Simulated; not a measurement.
Input file:

```yaml
crystal:
  periodic: [false, false, false]
  atoms:
    - {symbol: Al, position_ang: [-0.076929, 0.000188, -0.170607]}
    - {symbol: H, position_ang: [0.576608, 0.002315, 2.551717]}
    - {symbol: H, position_ang: [-0.407429, -0.011445, 2.513960]}
    - {symbol: H, position_ang: [0.942292, 1.777553, -0.242604]}
    - {symbol: H, position_ang: [0.947832, -1.773466, -0.256088]}
basis:
  gaussian: {orbitals: aug-cc-pVTZ}
magnetization: {spin_polarized: false, initial_magnetization: 1}
correlation: {method: fci, electrons: all}
accuracy: high
```

```sh
$ dft run in.yaml --threads 1 --pin off --events-out ev --progress --plain --max-ram 2393MiB
```

(1) What does the program do with this input?

## Answers

(1) Out of memory. The input was made wrong on purpose (too large for memory), so the run isn't a sound calculation of what was asked.
```
2241 factors; integrals over basis functions are off by at most 3.7e-9 eV
mean field evaluation 1: about -6640.8090 eV, gradient 8.0e0 eV
mean field evaluation 2: about -6640.8101 eV, gradient 8.0e0 eV
mean field evaluation 4: about -6641.6974 eV, gradient 1.4e0 eV
mean field evaluation 8: about -6641.7625 eV, gradient 1.2e-1 eV
mean field -6641.76287337 eV, -244.0802836478 hartree, gradient 5.2e-8 eV, S^2 0.750000; 0 other end points of the search recorded, 0 dependent functions left out
mean field evaluation 16: about -6640.8080 eV, gradient 6.9e0 eV
mean field evaluation 32: about -6641.8339 eV, gradient 7.8e-1 eV
reference -6641.76287337 eV, -244.0802836478 hartree; 9, 8 occupied and 133, 134 virtual orbitals, 2241 factors
Error: with its determinants' occupation strings, the run needs 1310388.39 GiB of memory, and 2.33 GiB are given
refused for memory
```

Cost: a run of the calculation behind this (5 atoms in its input) lasted 48 s of wall time on one thread of Arm Neoverse N1. The host was shared with other jobs. The program was a development build.
